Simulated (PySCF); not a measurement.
Choosing a molecule for a target property.

All species are isolated and taken at one optimised geometry, non-relativistic unless stated; the electronic structure was computed with PySCF and density fitting.

The conformers computed, where there is a choice (atom-mapped SMILES and torsion angles):
- `[CH3:1][CH2:2][CH:3]([OH:4])[CH2:5][CH3:6]`: C1–C2–C3–O4 -57°, C2–C3–C5–C6 -177°, H–O4–C3–C2 -62°
- `[NH2:1][c:2]1[cH:3][cH:4][cH:5][cH:6][c:7]1[F:8]`: H–N1–C2–C3 -163°, H–N1–C2–C3 -25°

Question: Wanted: HOMO energy between -9 eV and -7.5 eV (PBE0/pcSseg-1) and HOMO–LUMO gap above 6 eV (PBE0/pcSseg-1), at PBE0-D3(BJ)/def2-SVP geometries. Which candidate meets both?
A. `Cc1ccco1` (C5H6O)
B. `[SiH4]` (SiH4)
C. `c1(N)ccccc1F` (C6H6FN)
D. `CCC(O)CC` (C5H12O)
E. `C=C=CBr` (C3H3Br)
F. `FCF` (CH2F2)

Answer: D. Computed values:
```csv
species,HOMO energy,HOMO–LUMO gap
[SiH4] (SiH4),-9.89 eV,11.05 eV
FCF (CH2F2),-9.72 eV,11.45 eV
CCC(O)CC (C5H12O),-7.74 eV,9.00 eV
C=C=CBr (C3H3Br),-7.27 eV,6.23 eV
Cc1ccco1 (C5H6O),-6.33 eV,6.80 eV
c1(N)ccccc1F (C6H6FN),-6.04 eV,5.92 eV
```

Cost: 6 timed runs behind this (PBE0/pcSseg-1 NMR shielding; inputs of 5 to 18 atoms) needed 1.7 to 22 s of wall time each (median 9.7 s), on one thread of Intel Xeon at 2.3 GHz (where recorded). Some hosts were shared with other jobs, which can slow a run.
